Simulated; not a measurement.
in.yaml

```yaml
crystal:
  periodic: [false, false, false]
  atoms:
    - {symbol: F, position_ang: [0.000000, 0.000000, 0.000000]}
    - {symbol: Be, position_ang: [0.000000, 0.000000, 1.917000]}
basis:
  gaussian: {orbitals: cc-pVDZ}
magnetization: {spin_polarized: false, initial_magnetization: 1}
hamiltonian: {xc: hf}
scf: {lower_state_search: light}
output: {orbitals: {seedname: orbitals}}
```

```sh
$ dft run in.yaml --threads 1 --pin off --events-out ev --progress --plain --max-ram 2393MiB
```

Roughly how long does this take on 1 thread of Intel Xeon, shared host, and how much host memory?

0.28 s wall and 0.07 GiB.

```
257 factors; integrals over basis functions are off by at most 9.2e-4 eV
mean field evaluation 1: about -3100.2208 eV, gradient 3.2e1 eV
mean field evaluation 2: about -3100.2267 eV, gradient 3.2e1 eV
mean field evaluation 4: about -3102.9717 eV, gradient 2.0e0 eV
mean field evaluation 8: about -3103.0631 eV, gradient 7.1e-2 eV
mean field evaluation 16: about -3099.6453 eV, gradient 4.6e-1 eV
mean field -3103.06312510 eV, -114.0354665157 hartree, gradient 6.1e-5 eV, S^2 0.750000; 0 other end points of the search recorded, 0 dependent functions left out
reference -3103.06312510 eV, -114.0354665157 hartree; 7, 6 occupied and 21, 22 virtual orbitals, 257 factors
Total energy: -3103.06312510 eV, -114.0354665157 hartree
```
